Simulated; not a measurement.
Program: an electronic-structure code.

Input:

```yaml
crystal:
  periodic: [false, false, false]
  atoms:
    - { symbol: "N", position_ang: [-0.541799, 0.348373, -0.696573] }
    - { symbol: P, position_ang: [0.221582, 0.280904, 0.976323] }
    - { symbol: O, position_ang: [1.678642, -0.495128, 0.390633] }
    - { symbol: H, position_ang: [-0.442804, 1.37028, -1.006608] }
    - { symbol: H, position_ang: [-1.59945, 0.303477, -0.523483] }
    - { symbol: H, position_ang: [-0.550157, -0.909441, 1.272407] }
    - { symbol: H, position_ang: [1.295387, -0.966467, -0.458298] }
basis:
  gaussian: { orbitals: STO-3G }
hamiltonian:
  xc: pbe
  dispersion: d4
neb:
  order_check: false
  images: 7
  f_tol: 0.05
  max_iterations: 8
  spring: -5.0
  final_atoms:
    - { symbol: "N", position_ang: [-0.76781217, 0.81422451, -0.34740087] }
    - { symbol: P, position_ang: [0.46879051, -0.40717782, 0.3613003] }
    - { symbol: O, position_ang: [1.03840718, -1.61067985, -0.48068514] }
    - { symbol: H, position_ang: [-1.51835109, 0.15362671, -0.75501794] }
    - { symbol: H, position_ang: [-0.28782627, 1.09873405, -1.27182038] }
    - { symbol: H, position_ang: [-0.26864576, -0.69800056, 1.57451297] }
    - { symbol: H, position_ang: [1.39683861, 0.58127096, 0.87351206] }
  initial_path:
    images:
      - { positions_ang: [[-0.541799, 0.348373, -0.696573], [0.221582, 0.280904, 0.976323], [1.678642, -0.495128, 0.390633], [-0.442804, 1.37028, -1.006608], [-1.59945, 0.303477, -0.523483], [-0.550157, -0.909441, 1.272407], [1.295387, -0.966467, -0.458298]] }
      - { positions_ang: [[-0.57681334, 0.29487177, -0.66848873], [0.23264711, 0.1945492, 0.92217161], [1.54207198, -0.66157044, 0.294302], [-0.37047512, 1.22112048, -1.07534261], [-1.58687383, 0.40687247, -0.48003347], [-0.55564863, -0.90991821, 1.32931776], [1.37649283, -0.61392728, -0.36752556]] }
      - { positions_ang: [[-0.61182769, 0.24137054, -0.64040446], [0.24371222, 0.10819439, 0.86802023], [1.40550195, -0.82801288, 0.197971], [-0.29814623, 1.07196097, -1.14407722], [-1.57429767, 0.51026794, -0.43658395], [-0.56114025, -0.91039541, 1.38622851], [1.45759866, -0.26138755, -0.27675311]] }
      - { positions_ang: [[-0.64684203, 0.18786931, -0.61232019], [0.25477733, 0.02183959, 0.81386884], [1.26893193, -0.99445532, 0.10163999], [-0.22581735, 0.92280145, -1.21281183], [-1.5617215, 0.61366342, -0.39313442], [-0.56663188, -0.91087262, 1.44313927], [1.5387045, 0.09115217, -0.18598067]] }
      - { positions_ang: [[-0.68185637, 0.13436808, -0.58423592], [0.26584244, -0.06451521, 0.75971746], [1.1323619, -1.16089776, 0.00530899], [-0.15348846, 0.77364193, -1.28154644], [-1.54914533, 0.71705889, -0.34968489], [-0.57212351, -0.91134982, 1.50005002], [1.61981033, 0.44369189, -0.09520822]] }
      - { positions_ang: [[-0.70334532, 0.30433219, -0.52502716], [0.31657946, -0.15018086, 0.66011317], [1.10887322, -1.27334328, -0.11618954], [-0.49470412, 0.61863813, -1.14991431], [-1.23381557, 0.81247768, -0.58021876], [-0.49625407, -0.85801251, 1.51866576], [1.5640674, 0.47808666, 0.14697185]] }
      - { positions_ang: [[-0.72483427, 0.4742963, -0.4658184], [0.36731648, -0.23584651, 0.56050888], [1.08538454, -1.38578881, -0.23768807], [-0.83591978, 0.46363432, -1.01828219], [-0.9184858, 0.90789647, -0.81075264], [-0.42038463, -0.80467519, 1.5372815], [1.50832447, 0.51248143, 0.38915192]] }
      - { positions_ang: [[-0.74632322, 0.6442604, -0.40660964], [0.4180535, -0.32151216, 0.46090459], [1.06189586, -1.49823433, -0.35918661], [-1.17713544, 0.30863051, -0.88665006], [-0.60315604, 1.00331526, -1.04128651], [-0.3445152, -0.75133788, 1.55589724], [1.45258154, 0.54687619, 0.63133199]] }
      - { positions_ang: [[-0.76781217, 0.81422451, -0.34740087], [0.46879051, -0.40717782, 0.3613003], [1.03840718, -1.61067985, -0.48068514], [-1.51835109, 0.15362671, -0.75501794], [-0.28782627, 1.09873405, -1.27182038], [-0.26864576, -0.69800056, 1.57451297], [1.39683861, 0.58127096, 0.87351206]] }
```

Command:

```bash
$ dft run input.yaml --threads 1 --pin off --max-ram 2048MiB --backend cpu --events-out ev --progress --plain --runs-dir out
```

Question: What happens when this is run?

Answer: The input was rejected before any iteration.

```
Error: invalid value for `neb.spring`: must be finite and > 0; got -5 eV/Å²
```

Timing: the PBE-D4/STO-3G path search behind this (7 atoms in its input) lasted 0.04 s of wall time on one thread of Intel Xeon at 2.7 GHz. The host was shared with other jobs. The program was a development build.
